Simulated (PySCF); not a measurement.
Static polarisabilities and like-pair C6 coefficients by linear response at PBE0/aug-cc-pVTZ (PySCF, frozen core in the response, non-relativistic, gas phase), PBE0-D3(BJ)/def2-TZVP geometries, one conformer each; atomic units unless stated.

```csv
label,species,α,C6
P,ethylene glycol (`OCCO`),37.9,679.3
Q,cyanoacetylene (`C#CC#N`),40.4,589.1
R,metadifluorobenzene (`Fc1cccc(F)c1`),68.7,1912
S,propanoic acid (`CCC(=O)O`),45.8,973.5
T,ethyl formate (`CCOC=O`),45.9,976.1
U,methyl acetate (`COC(C)=O`),46.0,982.3
```

Q: Estimate the unlike-pair coefficients by the rule C6(AB) = 2·C6(AA)·C6(BB) / [C6(AA)·αB/αA + C6(BB)·αA/αB], and compare with the geometric mean, for PQ, PT, PU, QR, QS, QT, QU and SU.

A: 
```tsv
pair	combination rule	geometric mean	ratio
PQ	626.8	632.6	0.991
PT	814.2	814.3	1.000
PU	816.8	816.9	1.000
QR	1060	1061	0.998
QS	751.3	757.3	0.992
QT	752.4	758.3	0.992
QU	754.9	760.7	0.992
SU	977.9	977.9	1.000
```

The rule is exact for one-pole polarisabilities and never exceeds the geometric mean; the two meet where both partners have the same effective excitation energy. These unlike-pair values are estimates, not computed integrals.

Cost: 6 timed runs behind this (TDDFT PBE0/aug-cc-pVTZ; inputs of 5 to 12 atoms) took 12 s to 1.9 min of wall time each (median 45 s), on 1 to 2 threads of various AMD EPYC, Arm Neoverse and Intel Xeon processors. The hosts were shared with other jobs.
